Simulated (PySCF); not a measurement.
Computed with core-valence-separated Tamm–Dancoff BHandHLYP/aug-pcX-1 (pcseg-1 on H) in PySCF, non-relativistic, gas phase, PBE0-D3(BJ)/def2-SVP geometry. BHandHLYP without relativity tends to put these K edges a few eV too low, so spacings mean more than positions.

Main lines of an unknown, eV (oscillator strength): C K: 283.2 (0.070), 285.2 (0.010), 285.4 (0.010), 285.9 (0.022), 286.0 (0.024); N K: 396.3 (0.056). Listed: the first five lines at most of each edge with a tenth or more of its strongest line's intensity; roots within 0.03 eV on the same or equivalent atoms are summed. Only the lowest roots were sought, and the top ones are left out.

Question: Which candidate gives them?
A. `N(CC)=C(C)C`
B. `C=NC(C)(C)C`
C. `CN1CC1(C)C`
D. `CCN(C)C=C`

Answer: A. 

- `CCN=C(C)C`: C K: 283.2 (0.070), 285.2 (0.010), 285.4 (0.010), 285.9 (0.022), 286.0 (0.024); N K: 396.3 (0.056). First C line listed at 283.2 eV, hole on the imine carbon (1s→π*); first N line listed at 396.3 eV, hole on the imine nitrogen.
- `C=NC(C)(C)C`: C K: 282.9 (0.064), 285.4 (0.037), 285.7 (0.015), 285.7 (0.015), 286.0 (0.027); N K: 396.0 (0.063), 402.2 (0.010). First C line listed at 282.9 eV, hole on the imine carbon (1s→π*); first N line listed at 396.0 eV, hole on the imine nitrogen.
- `C=CN(C)CC`: C K: 283.2 (0.051), 284.0 (0.071), 285.1 (0.008), 285.3 (0.010), 285.5 (0.018); N K: 400.5 (0.018), 401.7 (0.004), 402.0 (0.002), 402.2 (0.009), 402.3 (0.003). First C line listed at 283.2 eV, hole on the terminal =CH2 carbon (1s→π*); first N line listed at 400.5 eV, hole on the enamine nitrogen.
- `CN1CC1(C)C`: C K: 285.3 (0.011), 285.4 (0.009), 286.0 (0.029), 286.1 (0.011), 286.1 (0.030); N K: 400.5 (0.038), 400.8 (0.005), 401.8 (0.016), 402.1 (0.007). First C line listed at 285.3 eV, hole on the methyl carbon; first N line listed at 400.5 eV, hole on the tertiary amine nitrogen.

One conformer each; other structures than these candidates weren't tested.

Conformer computed: `[CH3:1][CH2:2][N:3]=[C:4]([CH3:5])[CH3:6]`: C1–C2–N3–C4 180°.

Timing: 4 timed runs behind this (inputs of 17 atoms) took 19 to 69 s of wall time each, on one thread of Arm Neoverse N1 or Arm Neoverse V2 (where recorded). Some hosts were shared with other jobs, which can slow a run.
